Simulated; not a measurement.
We consider bcc Nb, described by HSE06 (plane waves, PAW).

An unreconstructed slab of the (100) face, with its geometry taken from r²SCAN and not relaxed again under HSE06 (forces of up to 0.27 eV/Å remain), has 8 atoms, two equal faces of 10.920 Å² each and an energy of -36430.6966 eV. A bulk cell of 2 atoms with the same orientation and in-plane k mesh has -9108.4664 eV. Energies are extrapolated to zero smearing.

Numerical settings: plane-wave cutoff 500 eV, 8×8×1 k mesh (along the axes of the cell as run), Fermi–Dirac smearing 0.1 eV, scalar-relativistic PAW data made under PBE.

Worked out: γ = (E_slab − N E_bulk per atom)/2A = [-36430.6966 − 8 × (-9108.4664/2)]/(2 × 10.920) = 0.1451 eV/Å². With 16.022 J/m² per eV/Å² this is 2.32 J/m², or 1.58 eV per surface cell and face.

Note: exact exchange on metals is sensitive to the k mesh and can open a false gap; the run warned that the count of filled bands differs between k points; the run warned that its SCF threshold was loose for the stress; the run warned of electron density left in the vacuum; the run warned that its exchange threshold was loose for the stress.
